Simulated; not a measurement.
With the unnamed program at the r²SCAN level (PAW), SiMo3 in the A15 (Cr3Si type) structure (Pm-3n) relaxes to a = 4.883 Å. Against the elements it lies at -0.33 eV/atom, with no fitted shifts.

Electronic character: metallic (no gap). Gap from r²SCAN with spin–orbit coupling: none (metallic).

An equation-of-state fit gives a bulk modulus of 264 GPa. The relaxed-ion elastic constants in GPa are C11 = 499, C12 = 148, C44 = 122. The elastic constants imply a Debye temperature near 538 K. The highest mode at Γ lies at 340 cm⁻¹. Bader charges are Mo +0.21, Si -0.62 e.

Measured, for comparison: ΔH_f (eV/atom) -0.32 [room temperature; 298 K; as given in CRC Handbook of Chemistry and Physics, Standard Thermodynamic Properties of Chemical Substances] against -0.33. The calculation is for a static lattice.

Symmetry was held in the r²SCAN relaxation; of distortions, only those at the zone centre were tested. The run is not spin-polarised. As this level gives no gap, shear constants depend on the k-mesh and smearing (Fermi–Dirac, 0.1 eV here). As this level gives no gap, phonon frequencies hold no LO–TO term and depend on the k-mesh and smearing (Fermi–Dirac, 0.1 eV here). The references are the lowest solids computed at this level, not always the standard phases. Scalar-relativistic: spin–orbit coupling is off unless named, which matters more the heavier the elements.

Potentials: the later of the program's two PAW sets.
